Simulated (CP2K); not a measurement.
# A workflow on C3H4N2 (pyrazole)

Aim: a series of 8 runs (HF/TZVP-MOLOPT-PBE0-GTH, UHF/TZVP-MOLOPT-PBE0-GTH) of C3H4N2. The setting varied is the cutoff. 

The results are computed with CP2K 2026.2.

8 further runs of the same task are left out: 8 set aside as unsound or not needed.

### 1 Starting point

C3H4N2 has 9 atoms, charge 0, and is taken as a singlet. SMILES: `c1cn[nH]c1`. The shape is that of a GFN2-xTB optimisation.

Bond lengths: C1–C2 1.403 Å, C2–N3 1.317 Å, N3–N4 1.329 Å, C1–C5 1.374 Å, N4–C5 1.349 Å, C1–H6 1.070 Å, C2–H7 1.072 Å, N4–H8 1.008 Å, C5–H9 1.071 Å. Some angles: C1–C2–N3 111.1°, C2–C1–C5 104.5°, C2–N3–N4 105.6°, N3–N4–C5 112.3°, C1–C5–N4 106.4°, C1–C2–H7 128.6°, N3–C2–H7 120.3°, C2–C1–H6 127.7°, C5–C1–H6 127.8°, N3–N4–H8 119.9°.

### 2 Energy and gradient at HF/TZVP-MOLOPT-PBE0-GTH (core potential, admm exchange PBEX, admm type ADMM2) (run 1)

Contents of molecule.xyz:

```xyz
9

C      0.283370     0.951790     0.192240
C      1.124790     0.050570    -0.478000
N      0.545920    -1.124370    -0.617170
N     -0.649680    -1.004110    -0.049750
C     -0.855570     0.230010     0.454560
H      0.485490     1.972540     0.442310
H      2.113430     0.215100    -0.857450
H     -1.279540    -1.790380    -0.033730
H     -1.768200     0.498860     0.946990
```

Contents of qs.inp:

```
&GLOBAL
 PROJECT_NAME qs
 RUN_TYPE ENERGY_FORCE
 PRINT_LEVEL MEDIUM
&END GLOBAL

&FORCE_EVAL
 METHOD QS
 &DFT
  BASIS_SET_FILE_NAME BASIS_MOLOPT_UZH
  BASIS_SET_FILE_NAME BASIS_ADMM_UZH
  POTENTIAL_FILE_NAME POTENTIAL_UZH
  CHARGE 0
  MULTIPLICITY 1
  # Quickstep
  &QS
   METHOD GPW
   EPS_DEFAULT 1.0E-10
  &END QS
  # plane-wave cutoff in Ry
  &MGRID
   CUTOFF 350
   REL_CUTOFF 50
   NGRIDS 4
  &END MGRID
  # no periodic images
  &POISSON
   PERIODIC NONE
   POISSON_SOLVER MULTIPOLE
  &END POISSON
  &SCF
   SCF_GUESS ATOMIC
   EPS_SCF 1.0E-06
   MAX_SCF 150
   ADDED_MOS 3
   &DIAGONALIZATION
    ALGORITHM STANDARD
   &END DIAGONALIZATION
   &MIXING
    METHOD DIRECT_P_MIXING
    ALPHA 0.4
   &END MIXING
  &END SCF
  # functional
  &XC
   &XC_FUNCTIONAL NONE
   &END XC_FUNCTIONAL
   &HF
    FRACTION 1
    &SCREENING
     EPS_SCHWARZ 1.0E-09
     SCREEN_ON_INITIAL_P F
    &END SCREENING
    &INTERACTION_POTENTIAL
     POTENTIAL_TYPE COULOMB
    &END INTERACTION_POTENTIAL
    &MEMORY
     MAX_MEMORY 1750
    &END MEMORY
   &END HF
  &END XC
  &AUXILIARY_DENSITY_MATRIX_METHOD
   ADMM_TYPE ADMM2
   EXCH_CORRECTION_FUNC PBEX
  &END AUXILIARY_DENSITY_MATRIX_METHOD
  # extra output
  &PRINT
   &MOMENTS
    PERIODIC F
    REFERENCE COM
    MAX_MOMENT 1
   &END MOMENTS
   &MO ON
    ENERGIES T
    OCCUPATION_NUMBERS T
    NDIGITS 6
    &EACH
     QS_SCF 0
    &END EACH
    ADD_LAST NUMERIC
   &END MO
   &HIRSHFELD OFF
   &END HIRSHFELD
  &END PRINT
 &END DFT
 # atoms, cell and kinds
 &SUBSYS
  # box in angstrom
  &CELL
   ABC [angstrom] 10.9 10.8 8.8
   PERIODIC NONE
  &END CELL
  &TOPOLOGY
   COORD_FILE_NAME molecule.xyz
   COORD_FILE_FORMAT XYZ
   &CENTER_COORDINATES
   &END CENTER_COORDINATES
  &END TOPOLOGY
  &KIND C
   BASIS_SET ORB TZVP-MOLOPT-PBE0-GTH-q4
   BASIS_SET AUX_FIT admm-dzp-q4
   POTENTIAL GTH-PBE0-q4
  &END KIND
  &KIND N
   BASIS_SET ORB TZVP-MOLOPT-PBE0-GTH-q5
   BASIS_SET AUX_FIT admm-dzp-q5
   POTENTIAL GTH-PBE0-q5
  &END KIND
  &KIND H
   BASIS_SET ORB TZVP-MOLOPT-PBE0-GTH-q1
   BASIS_SET AUX_FIT admm-dzp-q1
   POTENTIAL GTH-PBE0-q1
  &END KIND
 &END SUBSYS
 # extra output
 &PRINT
  &FORCES ON
  &END FORCES
 &END PRINT
&END FORCE_EVAL
```

Command:

```bash
$ OMP_NUM_THREADS=2 cp2k.psmp -i qs.inp -o qs.out
```

The log of the run:

```text
CP2K| version string:                                       CP2K version 2026.2
[...]
 GLOBAL| Method name                                                        CP2K
[...]
 GLOBAL| Run type                                                   ENERGY_FORCE
[...]
 DFT| Spin restricted Kohn-Sham (RKS) calculation                            RKS
 DFT| Multiplicity                                                             1
[...]
 DFT| Charge                                                                   0
[...]
 QS| Method:                                                                 GPW
[...]
 QS| Density cutoff [a.u.]:                                                175.0
[...]
 QS| Relative density cutoff [a.u.]:                                        25.0
[...]
                             - Atoms:                                          9
[...]
                             - Spherical basis functions:                    109
[...]
 Number of electrons:                                                         26
[...]
     1 P_Mix/Diag. 0.40E+00    1.5     1.21548763       -35.0027356629 -3.50E+01
[...]
  *** SCF run converged in    18 steps ***
[...]
  Overlap energy of the core charge distribution:               0.00000273041561
  Self energy of the core charge distribution:                -95.09086275794316
  Core Hamiltonian energy:                                     28.59416799642376
  Hartree energy:                                              38.85574304639706
  Exchange-correlation energy:                                 -0.51283988374357
  Hartree-Fock Exchange energy:                                -9.94820195790190
  Total energy:                                               -38.10199082635219
[...]
 ENERGY| Total FORCE_EVAL ( QS ) energy [hartree]            -38.101990826352946
[...]
```

Wall time 23 s (2 threads of AMD EPYC 9R45 (Zen 5), shared host); peak memory 1 GiB.

### 3 The doublet cation: energy and forces at UHF/TZVP-MOLOPT-PBE0-GTH (core potential, admm exchange PBEX, admm type ADMM2) (run 2)

molecule.xyz is that of step 2.

Contents of mol.inp:

```
&GLOBAL
  PROJECT mol
  RUN_TYPE ENERGY_FORCE
  PRINT_LEVEL MEDIUM
&END GLOBAL

&FORCE_EVAL
  METHOD QS
  &DFT
    BASIS_SET_FILE_NAME BASIS_MOLOPT_UZH
    BASIS_SET_FILE_NAME BASIS_ADMM_UZH
    POTENTIAL_FILE_NAME POTENTIAL_UZH
    CHARGE 1
    MULTIPLICITY 2
    UKS T
    &QS
      METHOD GPW
      EPS_DEFAULT 1.0E-10
    &END QS
    &MGRID
      CUTOFF 350
      REL_CUTOFF 50
      NGRIDS 4
    &END MGRID
    &POISSON
      PERIODIC NONE
      POISSON_SOLVER MULTIPOLE
    &END POISSON
    &SCF
      SCF_GUESS ATOMIC
      EPS_SCF 1.0E-06
      MAX_SCF 30
      &OT
        MINIMIZER DIIS
        PRECONDITIONER FULL_ALL
      &END OT
      &OUTER_SCF
        EPS_SCF 1.0E-06
        MAX_SCF 5
      &END OUTER_SCF
    &END SCF
    &XC
      &XC_FUNCTIONAL NONE
      &END XC_FUNCTIONAL
      &HF
        FRACTION 1
        &SCREENING
          EPS_SCHWARZ 1.0E-09
        &END SCREENING
        &MEMORY
          MAX_MEMORY 1750
        &END MEMORY
      &END HF
    &END XC
    &AUXILIARY_DENSITY_MATRIX_METHOD
      ADMM_TYPE ADMM2
      EXCH_CORRECTION_FUNC PBEX
    &END AUXILIARY_DENSITY_MATRIX_METHOD
    &PRINT
      &MOMENTS
        PERIODIC F
        REFERENCE COM
        MAX_MOMENT 1
      &END MOMENTS
      &MO_CUBES
        NLUMO 5
        NHOMO -1
        WRITE_CUBE F
      &END MO_CUBES
      &HIRSHFELD OFF
      &END HIRSHFELD
    &END PRINT
  &END DFT
  &SUBSYS
    &CELL
      ABC 10.9 10.8 8.8
      PERIODIC NONE
    &END CELL
    &TOPOLOGY
      COORD_FILE_NAME molecule.xyz
      COORD_FILE_FORMAT XYZ
      &CENTER_COORDINATES
      &END CENTER_COORDINATES
    &END TOPOLOGY
    &KIND C
      BASIS_SET ORB TZVP-MOLOPT-PBE0-GTH-q4
      BASIS_SET AUX_FIT admm-dzp-q4
      POTENTIAL GTH-PBE0-q4
    &END KIND
    &KIND N
      BASIS_SET ORB TZVP-MOLOPT-PBE0-GTH-q5
      BASIS_SET AUX_FIT admm-dzp-q5
      POTENTIAL GTH-PBE0-q5
    &END KIND
    &KIND H
      BASIS_SET ORB TZVP-MOLOPT-PBE0-GTH-q1
      BASIS_SET AUX_FIT admm-dzp-q1
      POTENTIAL GTH-PBE0-q1
    &END KIND
  &END SUBSYS
  &PRINT
    &FORCES ON
    &END FORCES
  &END PRINT
&END FORCE_EVAL
```

Command:

```bash
$ OMP_NUM_THREADS=2 cp2k.psmp -i mol.inp -o mol.out
```

The log of the run:

```text
CP2K| version string:                                       CP2K version 2026.2
[...]
 GLOBAL| Method name                                                        CP2K
[...]
 GLOBAL| Run type                                                   ENERGY_FORCE
[...]
 DFT| Spin unrestricted (spin-polarized) Kohn-Sham calculation               UKS
 DFT| Multiplicity                                                             2
[...]
 DFT| Charge                                                                   1
[...]
 QS| Method:                                                                 GPW
[...]
 QS| Density cutoff [a.u.]:                                                175.0
[...]
 QS| Relative density cutoff [a.u.]:                                        25.0
[...]
                             - Atoms:                                          9
[...]
                             - Spherical basis functions:                    109
[...]
 Number of electrons:                                                         13
[...]
     1 OT DIIS     0.15E+00    2.4     0.07082351       -34.7227253459 -3.47E+01
[...]
  *** SCF run converged in    21 steps ***
[...]
  Overlap energy of the core charge distribution:               0.00000273041561
  Self energy of the core charge distribution:                -95.09086275794316
  Core Hamiltonian energy:                                     28.34848235700100
  Hartree energy:                                              39.18271316456232
  Exchange-correlation energy:                                 -0.51470734622352
  Hartree-Fock Exchange energy:                                -9.71592256487520
  Total energy:                                               -37.79029441706295
[...]
 HOMO - LUMO gap [eV] :    8.630263
[...]
 ENERGY| Total FORCE_EVAL ( QS ) energy [hartree]            -37.790294418790893
[...]
```

It took 2.7 min on 2 threads of AMD EPYC 9R45 (Zen 5), shared host; peak memory 1.3 GiB.

Runs 3 to 4 aren't shown in full; the table further down has their settings and results.

### 4 Energy and forces at HF/TZVP-MOLOPT-PBE0-GTH (core potential, admm exchange PBEX, admm type ADMM2) (run 5)

molecule.xyz is that of step 3.

Contents of qs.inp:

```
&FORCE_EVAL
  METHOD Quickstep
  &DFT
    BASIS_SET_FILE_NAME BASIS_MOLOPT_UZH
    BASIS_SET_FILE_NAME BASIS_ADMM_UZH
    POTENTIAL_FILE_NAME POTENTIAL_UZH
    # Quickstep
    &QS
      METHOD GPW
      EPS_DEFAULT 1.0E-10
    &END QS
    &MGRID
      CUTOFF 600
      REL_CUTOFF 50
      NGRIDS 4
    &END MGRID
    &POISSON
      PERIODIC NONE
      POISSON_SOLVER MULTIPOLE
    &END POISSON
    &SCF
      SCF_GUESS ATOMIC
      EPS_SCF 1.0E-06
      MAX_SCF 150
      ADDED_MOS 3
      &DIAGONALIZATION
        ALGORITHM STANDARD
      &END DIAGONALIZATION
      &MIXING
        METHOD DIRECT_P_MIXING
        ALPHA 0.4
      &END MIXING
    &END SCF
    # functional
    &XC
      &XC_FUNCTIONAL NONE
      &END XC_FUNCTIONAL
      &HF
        FRACTION 1
        &SCREENING
          EPS_SCHWARZ 1.0E-09
        &END SCREENING
        &MEMORY
          MAX_MEMORY 1750
        &END MEMORY
      &END HF
    &END XC
    &AUXILIARY_DENSITY_MATRIX_METHOD
      ADMM_TYPE ADMM2
      EXCH_CORRECTION_FUNC PBEX
    &END AUXILIARY_DENSITY_MATRIX_METHOD
    &PRINT
      &MOMENTS
        PERIODIC F
        REFERENCE COM
        MAX_MOMENT 1
      &END MOMENTS
      &MO ON
        ENERGIES T
        OCCUPATION_NUMBERS T
        NDIGITS 6
        &EACH
          QS_SCF 0
        &END EACH
        ADD_LAST NUMERIC
      &END MO
      &HIRSHFELD OFF
      &END HIRSHFELD
    &END PRINT
  &END DFT
  &SUBSYS
    # box in angstrom
    &CELL
      ABC 10.9 10.8 8.8
      PERIODIC NONE
    &END CELL
    &TOPOLOGY
      COORD_FILE_NAME molecule.xyz
      COORD_FILE_FORMAT XYZ
      &CENTER_COORDINATES
      &END CENTER_COORDINATES
    &END TOPOLOGY
    &KIND C
      BASIS_SET ORB TZVP-MOLOPT-PBE0-GTH-q4
      BASIS_SET AUX_FIT admm-dzp-q4
      POTENTIAL GTH-PBE0-q4
    &END KIND
    &KIND N
      BASIS_SET ORB TZVP-MOLOPT-PBE0-GTH-q5
      BASIS_SET AUX_FIT admm-dzp-q5
      POTENTIAL GTH-PBE0-q5
    &END KIND
    &KIND H
      BASIS_SET ORB TZVP-MOLOPT-PBE0-GTH-q1
      BASIS_SET AUX_FIT admm-dzp-q1
      POTENTIAL GTH-PBE0-q1
    &END KIND
  &END SUBSYS
  &PRINT
    &FORCES ON
    &END FORCES
  &END PRINT
&END FORCE_EVAL

&GLOBAL
  PROJECT qs
  RUN_TYPE ENERGY_FORCE
  PRINT_LEVEL MEDIUM
&END GLOBAL
```

Command:

```bash
$ OMP_NUM_THREADS=2 cp2k.psmp qs.inp > qs.out
```

The log of the run:

```text
CP2K| version string:                                       CP2K version 2026.2
[...]
 GLOBAL| Method name                                                        CP2K
[...]
 GLOBAL| Run type                                                   ENERGY_FORCE
[...]
 DFT| Spin restricted Kohn-Sham (RKS) calculation                            RKS
 DFT| Multiplicity                                                             1
[...]
 DFT| Charge                                                                   0
[...]
 QS| Method:                                                                 GPW
[...]
 QS| Density cutoff [a.u.]:                                                300.0
[...]
 QS| Relative density cutoff [a.u.]:                                        25.0
[...]
                             - Atoms:                                          9
[...]
                             - Spherical basis functions:                    109
[...]
 Number of electrons:                                                         26
[...]
     1 P_Mix/Diag. 0.40E+00    2.6     1.21544244       -35.0027468881 -3.50E+01
[...]
  *** SCF run converged in    18 steps ***
[...]
  Overlap energy of the core charge distribution:               0.00000273041561
  Self energy of the core charge distribution:                -95.09086275794316
  Core Hamiltonian energy:                                     28.59419937977921
  Hartree energy:                                              38.85571527376400
  Exchange-correlation energy:                                 -0.51283535981911
  Hartree-Fock Exchange energy:                                -9.94820215124692
  Total energy:                                               -38.10198288505036
[...]
 ENERGY| Total FORCE_EVAL ( QS ) energy [hartree]            -38.101982885051086
[...]
```

Run time: 49 s. Hardware: 2 threads of AMD EPYC 9R45 (Zen 5), shared host; peak memory 1.9 GiB.

Runs 6 to 7 aren't shown in full; the table further down has their settings and results.

### 5 The doublet cation: energy and gradient at UHF/TZVP-MOLOPT-PBE0-GTH (core potential, admm exchange PBEX, admm type ADMM2) (run 8)

molecule.xyz is that of step 4.

Contents of mol.inp:

```
&GLOBAL
 PROJECT mol
 RUN_TYPE ENERGY_FORCE
 PRINT_LEVEL MEDIUM
&END GLOBAL

&FORCE_EVAL
 METHOD Quickstep
 &DFT
  BASIS_SET_FILE_NAME BASIS_MOLOPT_UZH
  BASIS_SET_FILE_NAME BASIS_ADMM_UZH
  POTENTIAL_FILE_NAME POTENTIAL_UZH
  CHARGE 1
  MULTIPLICITY 2
  LSD T
  ! Quickstep
  &QS
   METHOD GPW
   EPS_DEFAULT 1.0E-10
  &END QS
  &MGRID
   CUTOFF 800
   REL_CUTOFF 50
   NGRIDS 4
  &END MGRID
  &POISSON
   PERIODIC NONE
   POISSON_SOLVER MULTIPOLE
  &END POISSON
  ! self-consistent field
  &SCF
   SCF_GUESS ATOMIC
   EPS_SCF 1.0E-06
   MAX_SCF 30
   &OT ON
    MINIMIZER DIIS
    PRECONDITIONER FULL_ALL
   &END OT
   &OUTER_SCF
    EPS_SCF 1.0E-06
    MAX_SCF 5
   &END OUTER_SCF
  &END SCF
  &XC
   &XC_FUNCTIONAL NONE
   &END XC_FUNCTIONAL
   ! exact exchange
   &HF
    FRACTION 1
    &SCREENING
     EPS_SCHWARZ 1.0E-09
     SCREEN_ON_INITIAL_P F
    &END SCREENING
    &INTERACTION_POTENTIAL
     POTENTIAL_TYPE COULOMB
    &END INTERACTION_POTENTIAL
    &MEMORY
     MAX_MEMORY 1750
    &END MEMORY
   &END HF
  &END XC
  &AUXILIARY_DENSITY_MATRIX_METHOD
   ADMM_TYPE ADMM2
   EXCH_CORRECTION_FUNC PBEX
  &END AUXILIARY_DENSITY_MATRIX_METHOD
  &PRINT
   &MOMENTS
    PERIODIC F
    REFERENCE COM
    MAX_MOMENT 1
   &END MOMENTS
   &MO_CUBES
    NLUMO 5
    NHOMO -1
    WRITE_CUBE F
   &END MO_CUBES
   &HIRSHFELD OFF
   &END HIRSHFELD
  &END PRINT
 &END DFT
 ! atoms, cell and kinds
 &SUBSYS
  ! vacuum box
  &CELL
   ABC [angstrom] 10.9 10.8 8.8
   PERIODIC NONE
  &END CELL
  &TOPOLOGY
   COORD_FILE_NAME molecule.xyz
   COORD_FILE_FORMAT XYZ
   &CENTER_COORDINATES
   &END CENTER_COORDINATES
  &END TOPOLOGY
  &KIND C
   BASIS_SET ORB TZVP-MOLOPT-PBE0-GTH-q4
   BASIS_SET AUX_FIT admm-dzp-q4
   POTENTIAL GTH-PBE0-q4
  &END KIND
  &KIND N
   BASIS_SET ORB TZVP-MOLOPT-PBE0-GTH-q5
   BASIS_SET AUX_FIT admm-dzp-q5
   POTENTIAL GTH-PBE0-q5
  &END KIND
  &KIND H
   BASIS_SET ORB TZVP-MOLOPT-PBE0-GTH-q1
   BASIS_SET AUX_FIT admm-dzp-q1
   POTENTIAL GTH-PBE0-q1
  &END KIND
 &END SUBSYS
 &PRINT
  &FORCES ON
  &END FORCES
 &END PRINT
&END FORCE_EVAL
```

Command:

```bash
$ OMP_NUM_THREADS=2 cp2k.psmp -i mol.inp > mol.out 2>&1
```

The log of the run:

```text
CP2K| version string:                                       CP2K version 2026.2
[...]
 GLOBAL| Method name                                                        CP2K
[...]
 GLOBAL| Run type                                                   ENERGY_FORCE
[...]
 DFT| Spin unrestricted (spin-polarized) Kohn-Sham calculation               UKS
 DFT| Multiplicity                                                             2
[...]
 DFT| Charge                                                                   1
[...]
 QS| Method:                                                                 GPW
[...]
 QS| Density cutoff [a.u.]:                                                400.0
[...]
 QS| Relative density cutoff [a.u.]:                                        25.0
[...]
                             - Atoms:                                          9
[...]
                             - Spherical basis functions:                    109
[...]
 Number of electrons:                                                         13
[...]
     1 OT DIIS     0.15E+00    8.1     0.07082403       -34.7227209182 -3.47E+01
[...]
  *** SCF run converged in    29 steps ***
[...]
  Overlap energy of the core charge distribution:               0.00000273041561
  Self energy of the core charge distribution:                -95.09086275794316
  Core Hamiltonian energy:                                     28.34848948764388
  Hartree energy:                                              39.18271209978545
  Exchange-correlation energy:                                 -0.51470539948853
  Hartree-Fock Exchange energy:                                -9.71592522730447
  Total energy:                                               -37.79028906689121
[...]
 HOMO - LUMO gap [eV] :    8.630651
[...]
 ENERGY| Total FORCE_EVAL ( QS ) energy [hartree]            -37.790289068055912
[...]
```

It took 8.4 min on 2 threads of AMD EPYC 9R45 (Zen 5), shared host; peak memory 3.5 GiB.

### 6 The series

| run | level | cutoff | iteration cap | partner | energy (Eh) | HOMO energy (eV) | LUMO energy (eV) | largest force (eV/Å) | wall time |
| --- | --- | --- | --- | --- | --- | --- | --- | --- | --- |
| 1 | HF/TZVP-MOLOPT-PBE0-GTH (core potential, admm exchange PBEX, admm type ADMM2) | 350 | 150 | base | -38.101991 | -9.14 | 3.66 | 2.343 | 23 s |
| 2 | UHF/TZVP-MOLOPT-PBE0-GTH (core potential, admm exchange PBEX, admm type ADMM2) | 350 | 30 | cation | -37.790294 | -15.85 | -7.57 | 4.110 | 2.7 min |
| 3 | HF/TZVP-MOLOPT-PBE0-GTH (core potential, admm exchange PBEX, admm type ADMM2) | 450 | 150 | base | -38.101987 | -9.14 | 3.66 | 2.279 | 35 s |
| 4 | UHF/TZVP-MOLOPT-PBE0-GTH (core potential, admm exchange PBEX, admm type ADMM2) | 450 | 30 | cation | not converged | – | – | – | 8.9 min |
| 5 | HF/TZVP-MOLOPT-PBE0-GTH (core potential, admm exchange PBEX, admm type ADMM2) | 600 | 150 | base | -38.101983 | -9.14 | 3.66 | 2.305 | 49 s |
| 6 | UHF/TZVP-MOLOPT-PBE0-GTH (core potential, admm exchange PBEX, admm type ADMM2) | 600 | 30 | cation | -37.790294 | -15.85 | -7.57 | 4.112 | 4.4 min |
| 7 | HF/TZVP-MOLOPT-PBE0-GTH (core potential, admm exchange PBEX, admm type ADMM2) | 800 | 150 | base | -38.101978 | -9.14 | 3.66 | 2.305 | 91 s |
| 8 | UHF/TZVP-MOLOPT-PBE0-GTH (core potential, admm exchange PBEX, admm type ADMM2) | 800 | 30 | cation | -37.790289 | -15.85 | -7.57 | 4.112 | 8.4 min |

Convergence of the total energy of singlet C3H4N2 with the cutoff, against the last point:

| cutoff | from the last (mEh) | wall time |
| --- | --- | --- |
| 350 Ry | -0.013 | 23 s |
| 450 Ry | -0.009 | 35 s |
| 600 Ry | -0.005 | 49 s |
| 800 Ry | +0.000 | 91 s |

Convergence of the largest force on an atom of singlet C3H4N2 with the cutoff, against the last point:

| cutoff | from the last (eV/Å) | wall time |
| --- | --- | --- |
| 350 Ry | +0.03861 | 23 s |
| 450 Ry | -0.02606 | 35 s |
| 600 Ry | +0.00043 | 49 s |
| 800 Ry | +0.00000 | 91 s |

### 7 Outcome

| quantity | value |
| --- | --- |
| doublet cation, run 8: total energy | -37.79029 Eh |
| doublet cation, run 8: HOMO energy (highest over α and β) | -15.85 eV |
| doublet cation, run 8: LUMO energy (lowest over α and β) | -7.57 eV |
| doublet cation, run 8: ⟨S²⟩ | 0.895 |
| doublet cation, run 8: largest force on an atom | 4.112 eV/Å |
| vertical ionisation energy (to the doublet cation) (run 1, cutoff 350) | 8.482 eV |
| vertical ionisation energy (to the doublet cation) (run 5, cutoff 600) | 8.481 eV |
| vertical ionisation energy (to the doublet cation) (run 7, cutoff 800) | 8.481 eV |

In words: For the total energy of singlet C3H4N2 to stay within 0.01 mEh of the last point, 450 Ry is the first point of the series from which all later ones do (35 s against 91 s). For the largest force on an atom of singlet C3H4N2 to stay within 0.02 eV/Å of the last point, 600 Ry is the first point of the series from which all later ones do (49 s against 91 s). For the largest force on an atom of singlet C3H4N2 to stay within 0.005 eV/Å of the last point, 600 Ry is the first point of the series from which all later ones do (49 s against 91 s). Spin contamination of the reference: run 6 ⟨S²⟩ = 0.90, run 2 ⟨S²⟩ = 0.90, run 8 ⟨S²⟩ = 0.89. All runs together took 28 min, the longest 8.9 min. 1 of the 8 runs did not end normally.
